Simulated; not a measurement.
A first try at a ladder of basis sets of C2H5O, SMILES [CH2]OC, using the program's Python interface.

Script `c2h5o.py`:
```python
# -*- coding: utf-8 -*-
import dft as az

molecule = (
    az.Crystal.molecule()
    .atom('C', (-0.5351, 0.9319, -0.6426))
    .atom('O', (0.5953, 0.3445, -0.4537))
    .atom('C', (0.454, -0.7364, 0.4499))
    .atom('H', (-1.3931, 0.6488, -0.1473))
    .atom('H', (-0.5248, 1.7955, -1.362))
    .atom('H', (0.1582, -0.3681, 1.4457))
    .atom('H', (1.5018, -1.1913, 0.5785))
    .atom('H', (-0.51828, -4.45635, 0.24243))
)

job = (
    molecule.calculation()
    .functional('b3lyp')
    .spin('collinear', total=1)
)

energies = {}
for basis in ['STO-3G', '6-31G', '6-31G*', 'def2-SVP', 'def2-SVPD', 'def2-TZVP', 'def2-TZVPP']:
    rep = job.basis(gaussian=basis).run().report
    size = rep['n_frozen'] + rep['n_occupied'][0] + rep['n_virtual'][0]
    energies[basis] = (rep['reference_energy_ev'] / 27.211386246, rep['free_energy_ev'] / 27.211386246)
    print(f'{basis:14s} {size:4d} orbitals  reference {energies[basis][0]:14.6f} Ha  total {energies[basis][1]:14.6f} Ha')

last = energies['def2-TZVPP'][1]
for basis, (_, total) in energies.items():
    print(f'{basis:14s} lies {27.211386 * (total - last):9.4f} eV above def2-TZVPP')
```

Running `python c2h5o.py` prints:
```text
STO-3G           20 orbitals  reference    -152.150353 Ha  total    -152.150353 Ha
6-31G            37 orbitals  reference    -154.132352 Ha  total    -154.132352 Ha
6-31G*           55 orbitals  reference    -154.186088 Ha  total    -154.186088 Ha
def2-SVP         67 orbitals  reference    -154.076203 Ha  total    -154.076203 Ha
def2-SVPD       103 orbitals  reference    -154.088500 Ha  total    -154.088500 Ha
def2-TZVP       123 orbitals  reference    -154.257670 Ha  total    -154.257670 Ha
def2-TZVPP      163 orbitals  reference    -154.259400 Ha  total    -154.259400 Ha
STO-3G         lies   57.3901 eV above def2-TZVPP
6-31G          lies    3.4571 eV above def2-TZVPP
6-31G*         lies    1.9949 eV above def2-TZVPP
def2-SVP       lies    4.9850 eV above def2-TZVPP
def2-SVPD      lies    4.6504 eV above def2-TZVPP
def2-TZVP      lies    0.0471 eV above def2-TZVPP
def2-TZVPP     lies    0.0000 eV above def2-TZVPP
```

The script ran to its end, but the result can't be trusted. Why?

The fault: one atom is pulled far from the rest. The change:

```diff
--- before
+++ after
@@ -12,3 +12,3 @@
     .atom('H', (1.5018, -1.1913, 0.5785))
-    .atom('H', (-0.51828, -4.45635, 0.24243))
+    .atom('H', (-0.1641, -1.482, 0.0757))
 )
```

After the fix:

```console
$ python c2h5o.py
STO-3G           20 orbitals  reference    -152.338421 Ha  total    -152.338421 Ha
6-31G            37 orbitals  reference    -154.293884 Ha  total    -154.293884 Ha
6-31G*           55 orbitals  reference    -154.346833 Ha  total    -154.346833 Ha
def2-SVP         67 orbitals  reference    -154.234556 Ha  total    -154.234556 Ha
def2-SVPD       103 orbitals  reference    -154.249027 Ha  total    -154.249027 Ha
def2-TZVP       123 orbitals  reference    -154.418694 Ha  total    -154.418694 Ha
def2-TZVPP      163 orbitals  reference    -154.420857 Ha  total    -154.420857 Ha
STO-3G         lies   56.6660 eV above def2-TZVPP
6-31G          lies    3.4551 eV above def2-TZVPP
6-31G*         lies    2.0143 eV above def2-TZVPP
def2-SVP       lies    5.0695 eV above def2-TZVPP
def2-SVPD      lies    4.6757 eV above def2-TZVPP
def2-TZVP      lies    0.0589 eV above def2-TZVPP
def2-TZVPP     lies    0.0000 eV above def2-TZVPP
```

Notes:
- The drop along the ladder measures the basis error, and is no property of the molecule.
- The geometry is a force-field or estimated start, not a minimum of this method, and the last set is no limit. Much of the fall in a total is atomic energy, which cancels in bond and reaction energies.
- b3lyp holds the VWN-RPA fit, as in Gaussian; the form of ORCA and Turbomole is b3lyp5.
- Totals across families of basis sets mostly measure their core functions.
- It ran for 20 s on 1 thread of Arm Neoverse V1, on a shared host, peak memory 0.34 GiB.
